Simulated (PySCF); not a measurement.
Telling isomers of C6H6N2O2 apart by NMR

[PySCF 2.14: σ from GIAO-PBE0/pcSseg-1; GFN2-xTB structure; no solvent; no relativistic terms; equivalent nuclei averaged; one computed conformer]

References, each an isolated molecule treated in the same way: $^{1}$H (σref 31.72), $^{13}$C (σref 186.93) vs TMS. Where no couplings were computed, multiplicities follow the n + 1 count of equivalent neighbours, and m marks all less simple cases (inequivalent or close neighbours, rings, F or P nearby). Shifts are as computed. Against solution values, carbons near 30 ppm lie about +3 ppm off and those near 130 ppm about +5 ppm. Of 1211 compounds with measured shifts, 218 miss one by over three times the rms of a fit or turn the order of signals round; such compounds aren't used in these exercises. OH and NH positions are gas-phase values without hydrogen bonding to other molecules.

(1) Tabulate the signals of `Nc1ccc([N+](=O)[O-])cc1`, `CO[C@H](C#N)c1cnoc1` and their relative energies.

(2) What is the quickest way to tell Nc1ccc([N+](=O)[O-])cc1 from CO[C@H](C#N)c1cnoc1?

## Answers

(1) 
```tsv
SMILES	carbon types	δC	δH	E rel. (kcal/mol)
Nc1ccc([N+](=O)[O-])cc1	2×C 4×CH	156.0, 141.3, 135.4, 114.3	8.58 (d, 2H), 6.60 (d, 2H), 4.09 (br s, 2H)	0.0
CO[C@H](C#N)c1cnoc1	2×C 3×CH 1×CH3	162.7, 153.9, 124.9, 121.0, 64.0, 59.4	8.66 (m, 1H), 8.56 (m, 1H), 4.84 (s, 1H), 3.80 (s, 3H)	17.6
```

Energies are electronic energies at PBE0/pcSseg-1 on these geometries, without zero-point or thermal terms, each for the one conformer computed, which needn't be the lowest.

(2) Count the carbon signals: 4 against 6. The first has an aromatic CH at 114.3 ppm, the second a methyl carbon bonded to O (CH3) at 59.4 ppm. Their most deshielded carbons lie at 156.0 and 162.7 ppm.

Run times: of two timed runs behind this (PBE0/pcSseg-1 NMR shielding; inputs of 16 atoms), the shorter took 32 s of wall time and the longer 34 s, on one thread of Arm Neoverse V1 (where recorded). Some hosts were shared, so the times are rough.
